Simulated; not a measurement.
# C5H6O: the cost of one run

Program: an electronic-structure code. Level of theory: the levels named in each step. These are calculated values, not measurements.

### Step 1. The structure to begin with

Bond lengths: C1–C2 1.487 Å, C2–C3 1.363 Å, C3–C4 1.418 Å, C4–C5 1.358 Å, C2–O6 1.351 Å, C5–O6 1.346 Å, C1–H7 1.087 Å, C1–H8 1.092 Å, C1–H9 1.086 Å, C3–H10 1.071 Å, C4–H11 1.071 Å, C5–H12 1.072 Å. Angles (14 of 19 angles, heavy atoms first): C1–C2–C3 131.7°, C1–C2–O6 118.5°, C3–C2–O6 109.8°, C2–C3–C4 106.4°, C3–C4–C5 105.8°, C4–C5–O6 110.6°, C2–O6–C5 107.4°, C2–C1–H7 110.5°, C2–C1–H8 110.4°, C2–C1–H9 109.7°, C2–C3–H10 126.8°, C4–C3–H10 126.9°, C3–C4–H11 127.0°, C5–C4–H11 127.2°.

Coordinates:

```xyz
12

C     2.1388   -0.0280    0.2244
C     0.6599   -0.1059    0.0891
C    -0.2082   -1.1491    0.2142
C    -1.5029   -0.6229   -0.0262
C    -1.3244    0.6993   -0.2788
O    -0.0198    1.0224   -0.2113
H     2.4132    0.6639    1.0166
H     2.5869    0.3310   -0.7043
H     2.5372   -1.0112    0.4552
H     0.0396   -2.1644    0.4474
H    -2.4293   -1.1597   -0.0113
H    -2.0116    1.4885   -0.5101
```

### Step 2. A rough first relaxation, PBE-D4/def2-SVP

This run stands in another session on the same molecule. It ended at:

```xyz
12

C     2.1474   -0.0166    0.2218
C     0.6697   -0.1286    0.0939
C    -0.2203   -1.1741    0.2163
C    -1.5285   -0.6316   -0.0272
C    -1.3404    0.7049   -0.2802
O    -0.0142    1.0190   -0.2094
H     2.4368    0.6941    1.0247
H     2.6137    0.3471   -0.7181
H     2.5799   -1.0052    0.4627
H     0.0356   -2.2127    0.4538
H    -2.4850   -1.1659   -0.0156
H    -2.0152    1.5333   -0.5177
```

### Step 3. Relaxation, PBE0-D4/def2-TZVPP

input.yaml reads:

```yaml
crystal:
  periodic: [false, false, false]
  atoms:
    - { symbol: C, position_ang: [2.14740678, -0.01663224, 0.22184762] }
    - { symbol: C, position_ang: [0.66971717, -0.12859082, 0.09388722] }
    - { symbol: C, position_ang: [-0.22029608, -1.17411209, 0.21626092] }
    - { symbol: C, position_ang: [-1.52851244, -0.63155514, -0.02718053] }
    - { symbol: C, position_ang: [-1.34039929, 0.70491739, -0.28020925] }
    - { symbol: O, position_ang: [-0.01420386, 1.01899225, -0.20935096] }
    - { symbol: H, position_ang: [2.43677526, 0.69410469, 1.02468596] }
    - { symbol: H, position_ang: [2.61373415, 0.34713218, -0.71812178] }
    - { symbol: H, position_ang: [2.57994523, -1.0052102, 0.46266395] }
    - { symbol: H, position_ang: [0.0355682, -2.2126759, 0.45380425] }
    - { symbol: H, position_ang: [-2.48495096, -1.1659076, -0.01555498] }
    - { symbol: H, position_ang: [-2.01520416, 1.53332748, -0.51765241] }
basis:
  gaussian: { orbitals: def2-TZVPP }
hamiltonian:
  xc: pbe0
  dispersion: d4
relax:
  f_tol: 0.002
  max_steps: 150
```

The run is started by

```sh
$ dft run input.yaml --threads 4 --pin off --max-ram 10240MiB --backend cpu --events-out ev --progress --plain --runs-dir out
```

What time and memory should one allow on 4 threads of Intel Xeon Platinum 8488C (Sapphire Rapids), shared host?

About 29 s, with a peak of 0.83 GiB.
